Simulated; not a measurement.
# C2H7B (SMILES BCC) at 5 levels

Aim: a comparison of 5 runs (B3LYP/6-31G*, B3LYP/cc-pVDZ, r2SCAN0/cc-pVDZ, CCSD/cc-pVDZ, CCSD(T)/cc-pVDZ) of C2H7B. 

The calculation is run with an electronic-structure code.

47 further runs of the same task are left out: 47 set aside as unsound or not needed. Runs told in other sessions of the task aren't counted.

## (1) The structure to begin with

C2H7B: 10 atoms, total charge 0, spin state singlet. SMILES: `BCC`. One bond was lengthened or shortened from a relaxed shape.

Bond lengths: B1–C2 1.551 Å, C2–C3 1.522 Å, B1–H4 1.200 Å, B1–H5 1.199 Å, C2–H6 1.102 Å, C2–H7 1.267 Å, C3–H8 1.093 Å, C3–H9 1.093 Å, C3–H10 1.093 Å. Some angles: B1–C2–C3 118.3°, B1–C2–H6 106.6°, B1–C2–H7 106.4°, C3–C2–H6 111.1°, C3–C2–H7 111.1°, C2–B1–H4 122.2°, C2–B1–H5 119.5°, C2–C3–H8 112.2°, C2–C3–H9 111.1°, C2–C3–H10 111.1°.

## (2) A single-point energy at B3LYP/6-31G(d) (spherical functions) (run 1)

File molecule.yaml:

```yaml
crystal:
  periodic: [false, false, false]
  atoms:
    - symbol: B
      position_ang: [-1.016991, 0.884748, -0.596639]
    - symbol: C
      position_ang: [0.327909, 0.323648, -0.066139]
    - symbol: C
      position_ang: [0.290909, -0.883652, 0.860461]
    - symbol: H
      position_ang: [-2.073391, 0.396548, -0.303439]
    - symbol: H
      position_ang: [-1.013391, 1.837048, -1.325439]
    - symbol: H
      position_ang: [0.856909, 1.168048, 0.404261]
    - symbol: H
      position_ang: [1.046800, 0.094100, -1.084500]
    - symbol: H
      position_ang: [1.290509, -1.196752, 1.172161]
    - symbol: H
      position_ang: [-0.284091, -0.667652, 1.764261]
    - symbol: H
      position_ang: [-0.186091, -1.737852, 0.373761]
basis:
  gaussian:
    orbitals: 6-31G_st_-spherical.json
hamiltonian:
  xc: {name: B3LYP}
accuracy: high
output: {orbitals: {seedname: orbitals}}
```

The basis set 6-31G* is read from a file made from the Basis Set Exchange's data (not shown).

Command:

```bash
dft run molecule.yaml --threads 1 --pin off --max-ram 2610MiB --events-out events.jsonl --progress --plain --runs-dir runs
```

Output:

```text
Warning: RAYON_NUM_THREADS=1 ignored (pool sized by the plan → 1); use --threads N
Functional definition: B3LYP
  name "B3LYP"
  parameter a0 = 0.2
  parameter ax = 0.72
  parameter ac = 0.81
  exchange = (1 - a0 - ax)*slater_x + ax*b88_x + a0*exact_x
  correlation = (1 - ac)*vwn_rpa_c + ac*lyp_c
1434 factors; integrals over basis functions are off by at most 2.8e-9 eV
mean field evaluation 1: about -2858.7991 eV, gradient 4.5e1 eV
mean field evaluation 2: about -2856.4458 eV, gradient 5.3e1 eV
mean field evaluation 4: about -2863.8609 eV, gradient 1.1e0 eV
mean field evaluation 8: about -2863.8551 eV, gradient 1.6e-2 eV
mean field evaluation 16: about -2863.8551 eV, gradient 3.4e-7 eV
mean field -2863.85505888 eV, -105.2447322232 hartree, gradient 7.1e-8 eV, S^2 0.000000; 0 other end points of the search recorded, 0 dependent functions left out
reference -2863.85509374 eV, -105.2447335044 hartree; 12, 12 occupied and 44, 44 virtual orbitals, 1434 factors
Total energy: -2863.85509374 eV, -105.2447335044 hartree
```

It took 3.6 s on 1 thread of Arm Neoverse V1, shared host; peak memory 0.15 GiB.

## (3) A single-point energy at B3LYP/cc-pVDZ (run 2)

File input.yaml:

```yaml
crystal:
  periodic: [false, false, false]
  atoms:
    - {symbol: B, position_ang: [-1.016991, 0.884748, -0.596639]}
    - {symbol: C, position_ang: [0.327909, 0.323648, -0.066139]}
    - {symbol: C, position_ang: [0.290909, -0.883652, 0.860461]}
    - {symbol: H, position_ang: [-2.073391, 0.396548, -0.303439]}
    - {symbol: H, position_ang: [-1.013391, 1.837048, -1.325439]}
    - {symbol: H, position_ang: [0.856909, 1.168048, 0.404261]}
    - {symbol: H, position_ang: [1.046800, 0.094100, -1.084500]}
    - {symbol: H, position_ang: [1.290509, -1.196752, 1.172161]}
    - {symbol: H, position_ang: [-0.284091, -0.667652, 1.764261]}
    - {symbol: H, position_ang: [-0.186091, -1.737852, 0.373761]}
basis:
  gaussian:
    orbitals: cc-pVDZ
magnetization:
  spin_polarized: false
  initial_magnetization: 0
hamiltonian:
  xc: {name: B3LYP}
accuracy: high
output: {orbitals: {seedname: orbitals}}
```

Command:

```bash
dft run input.yaml --threads 1 --pin off --max-ram 2610MiB --events-out events.jsonl --progress --plain --runs-dir runs
```

Output:

```text
Warning: RAYON_NUM_THREADS=1 ignored (pool sized by the plan → 1); use --threads N
[... 7 set-up lines as earlier in the session ...]
1888 factors; integrals over basis functions are off by at most 3.3e-9 eV
mean field evaluation 1: about -2857.6738 eV, gradient 4.9e1 eV
mean field evaluation 2: about -2854.0639 eV, gradient 6.0e1 eV
mean field evaluation 4: about -2863.9111 eV, gradient 1.4e0 eV
mean field evaluation 8: about -2863.9151 eV, gradient 1.7e-2 eV
mean field evaluation 16: about -2863.9152 eV, gradient 8.3e-7 eV
mean field -2863.91515050 eV, -105.2469405495 hartree, gradient 6.3e-8 eV, S^2 0.000000; 0 other end points of the search recorded, 0 dependent functions left out
reference -2863.91519220 eV, -105.2469420818 hartree; 12, 12 occupied and 65, 65 virtual orbitals, 1888 factors
Total energy: -2863.91519220 eV, -105.2469420818 hartree
```

Wall time 4.8 s (1 thread of Arm Neoverse V1, shared host); peak memory 0.21 GiB.

Runs 3 to 4 aren't shown in full; the table further down has their settings and results.

## (4) A single-point energy at CCSD(T)/cc-pVDZ (run 5)

File molecule.yaml:

```yaml
crystal:
  periodic: [false, false, false]
  atoms:
    - {symbol: B, position_ang: [-1.016991, 0.884748, -0.596639]}
    - {symbol: C, position_ang: [0.327909, 0.323648, -0.066139]}
    - {symbol: C, position_ang: [0.290909, -0.883652, 0.860461]}
    - {symbol: H, position_ang: [-2.073391, 0.396548, -0.303439]}
    - {symbol: H, position_ang: [-1.013391, 1.837048, -1.325439]}
    - {symbol: H, position_ang: [0.856909, 1.168048, 0.404261]}
    - {symbol: H, position_ang: [1.046800, 0.094100, -1.084500]}
    - {symbol: H, position_ang: [1.290509, -1.196752, 1.172161]}
    - {symbol: H, position_ang: [-0.284091, -0.667652, 1.764261]}
    - {symbol: H, position_ang: [-0.186091, -1.737852, 0.373761]}
basis:
  gaussian: {orbitals: cc-pVDZ}
correlation: {method: ccsd_t, frozen_orbitals: {B: 1, C: 1, H: 0}}
accuracy: high
scf: {omitted_lower_state_checks: [cluster_reference, increment]}
```

Command:

```bash
dft run molecule.yaml --threads 1 --pin off --max-ram 2610MiB --events-out events.jsonl --progress --plain --runs-dir runs
```

Output:

```text
Warning: RAYON_NUM_THREADS=1 ignored (pool sized by the plan → 1); use --threads N
Functional definition: HF
  name "HF"
  exchange = exact_x
  correlation = 0
these checks for a lower state are left out or cut short: cluster_reference, increment
1888 factors; integrals over basis functions are off by at most 3.3e-9 eV
mean field evaluation 1: about -2840.7701 eV, gradient 2.5e1 eV
mean field evaluation 2: about -2840.7706 eV, gradient 2.5e1 eV
mean field evaluation 4: about -2842.6930 eV, gradient 2.8e0 eV
mean field evaluation 8: about -2842.7227 eV, gradient 2.4e-2 eV
mean field -2842.72268390 eV, -104.4681317666 hartree, gradient 8.5e-9 eV, S^2 0.000000; 0 other end points of the search recorded, 0 dependent functions left out
3 core orbitals not correlated: weight in the atoms' cores, before any rotation towards them, 1.000 or more for the frozen orbitals, at most 0.000 for the correlated occupied ones
reference -2842.72268390 eV, -104.4681317666 hartree; 9, 9 occupied and 65, 65 virtual orbitals, 1888 factors
second order -10.30519463 eV of doubles, -0.00000000 eV of singles
cycle   1  -11.28170695 eV  change   -9.8e-1 eV  update   7.0e-2
cycle   2  -11.64206963 eV  change   -3.6e-1 eV  update   2.1e-2
cycle   3  -11.67366765 eV  change   -3.2e-2 eV  update   6.1e-3
cycle   4  -11.67353550 eV  change    1.3e-4 eV  update   1.8e-3
cycle   5  -11.67353859 eV  change   -3.1e-6 eV  update   6.2e-4
cycle   6  -11.67341207 eV  change    1.3e-4 eV  update   2.1e-4
cycle   7  -11.67338208 eV  change    3.0e-5 eV  update   6.9e-5
cycle   8  -11.67337494 eV  change    7.1e-6 eV  update   2.5e-5
cycle   9  -11.67336633 eV  change    8.6e-6 eV  update   8.4e-6
cycle  10  -11.67336432 eV  change    2.0e-6 eV  update   3.2e-6
cycle  11  -11.67336580 eV  change   -1.5e-6 eV  update   1.5e-6
cycle  12  -11.67336604 eV  change   -2.4e-7 eV  update   6.2e-7
cycle  13  -11.67336620 eV  change   -1.6e-7 eV  update   2.0e-7
cycle  14  -11.67336611 eV  change    8.6e-8 eV  update   6.6e-8
cycle  15  -11.67336609 eV  change    2.9e-8 eV  update   3.2e-8
cycle  16  -11.67336608 eV  change    6.5e-9 eV  update   2.1e-8
cycle  17  -11.67336596 eV  change    1.2e-7 eV  update   1.1e-7
cycle  18  -11.67336594 eV  change    2.2e-8 eV  update   2.7e-8
cycle  19  -11.67336594 eV  change   7.5e-10 eV  update   6.4e-9
cycle  20  -11.67336594 eV  change  -1.1e-10 eV  update   2.0e-9
perturbative correction -0.31143092 eV, -0.0114448751 hartree
Total energy: -2854.70748076 eV, -104.9085649275 hartree
Checks for a lower state left out: cluster_reference, increment
```

It took 9.9 s on 1 thread of Arm Neoverse V1, shared host; peak memory 0.42 GiB.

## (5) The series

| run | level | frozen core orbitals | energy (Eh) | HOMO energy (eV) | LUMO energy (eV) | HOMO–LUMO gap (eV) | wall time |
| --- | --- | --- | --- | --- | --- | --- | --- |
| 1 | B3LYP/6-31G* (spherical functions) | – | -105.244734 | -8.37 | -1.11 | 7.27 | 3.6 s |
| 2 | B3LYP/cc-pVDZ | – | -105.246942 | -8.46 | -1.40 | 7.06 | 4.8 s |
| 3 | r2SCAN0/cc-pVDZ | – | -105.159665 | -8.86 | -0.94 | 7.92 | 7.8 s |
| 4 | CCSD/cc-pVDZ | 3 | -104.897120 | – | – | – | 7.8 s |
| 5 | CCSD(T)/cc-pVDZ | 3 | -104.908565 | – | – | – | 9.9 s |

## (6) Summary of results

```
                                          quantity          value
                               run 5: total energy  -104.90856 Eh
run 5: correlation energy (3 core orbitals frozen)     -440.4 mEh
                             run 5: (T) correction     -11.44 mEh
                              run 5: T1 diagnostic          0.008
```

**Reading.** Over runs 1, 2, 3 the HOMO–LUMO gap runs from 7.06 eV (B3LYP/cc-pVDZ) to 7.92 eV (r2SCAN0/cc-pVDZ). Totals of different functionals can't be ranked against each other. All runs together took 34 s, the longest 9.9 s.
